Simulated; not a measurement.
C5⁺ (the lowest doublet isomer of a short search), 5 atoms. Hardware: 4 threads of Arm Neoverse V2 on a shared host.

Correlated methods freeze 5 core orbitals.

Task: How many basis functions does each of these runs have, and roughly what does it cost? MP2/def2-TZVP, charge 1 quartet, energy, from earlier orbitals; LC-ωPBE (ω = 0.15 bohr⁻¹)/def2-TZVP, charge 1 quartet, energy, from earlier orbitals; HF/def2-TZVP, charge 1 doublet, energy, from earlier orbitals; PBE0-D4/def2-TZVP, charge 1 quartet, energy, from earlier orbitals; LC-ωPBE (ω = 0.30 bohr⁻¹)/def2-TZVP, charge 0 singlet at the geometry of the charge 1 doublet, energy, from earlier orbitals; BLYP-D4/def2-TZVP, charge 1 quartet, energy, from earlier orbitals; revPBE-D4/def2-TZVP, charge 1 quartet, energy, from earlier orbitals; B97M-V/def2-TZVP, charge 1 doublet, energy, from earlier orbitals; PBE-D4/def2-SVP, charge 1 quartet, relaxation, 3 steps; PBE0-D4/def2-TZVP, charge 1 doublet, energy, from earlier orbitals; PBE0-D4/def2-TZVP, charge 0 singlet at the geometry of the charge 1 doublet, energy, from earlier orbitals; PBE0-D4/def2-TZVP, charge 0 triplet at the geometry of the charge 1 doublet, energy.

Result: Other jobs shared the machine, so times can vary by a factor of up to 3. A dash marks memory too small to be measured apart from the calling script's.

| run | functions | fitting or Cholesky vectors | wall time | peak host memory (GiB) |
| --- | --- | --- | --- | --- |
| LC-ωPBE (ω = 0.30 bohr⁻¹)/def2-TZVP, charge 0 singlet at the geometry of the charge 1 doublet, energy, from earlier orbitals | 155 | 900 | 0.85 s | – |
| PBE0-D4/def2-TZVP, charge 0 singlet at the geometry of the charge 1 doublet, energy, from earlier orbitals | 155 | 900 | 0.9 s | – |
| HF/def2-TZVP, charge 1 doublet, energy, from earlier orbitals | 155 | 1165 | 2 s | – |
| revPBE-D4/def2-TZVP, charge 1 quartet, energy, from earlier orbitals | 155 | 900 | 2.8 s | – |
| LC-ωPBE (ω = 0.15 bohr⁻¹)/def2-TZVP, charge 1 quartet, energy, from earlier orbitals | 155 | 900 | 3.4 s | – |
| PBE0-D4/def2-TZVP, charge 1 doublet, energy, from earlier orbitals | 155 | 900 | 3.7 s | – |
| MP2/def2-TZVP, charge 1 quartet, energy, from earlier orbitals | 155 | 990 | 3.9 s | – |
| B97M-V/def2-TZVP, charge 1 doublet, energy, from earlier orbitals | 155 | 900 | 5.5 s | – |
| BLYP-D4/def2-TZVP, charge 1 quartet, energy, from earlier orbitals | 155 | 900 | 5.5 s | – |
| PBE0-D4/def2-TZVP, charge 1 quartet, energy, from earlier orbitals | 155 | 900 | 6.5 s | – |
| PBE-D4/def2-SVP, charge 1 quartet, relaxation, 3 steps | 70 | 790 | 18 s | – |
| PBE0-D4/def2-TZVP, charge 0 triplet at the geometry of the charge 1 doublet, energy | 155 | 900 | 32 s | – |
